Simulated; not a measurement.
Al2CdS4 (I-4, No. 82)

These are RPBE (plane waves, PAW) values and carry that method's errors.

Settings: plane-wave cutoff 520 eV, scalar-relativistic PAW data made under PBE.

Cell: relaxed at this level.

volume per atom: 24.37 Å³/atom
equilibrium lattice constant a: 5.731 Å
lattice parameter c: 10.390 Å

Note: the volume lies 8 % above that of the published cell; the bulk modulus comes from volumes at which shape and atoms were relaxed.

Computing time: around 22 core-minutes (rough).
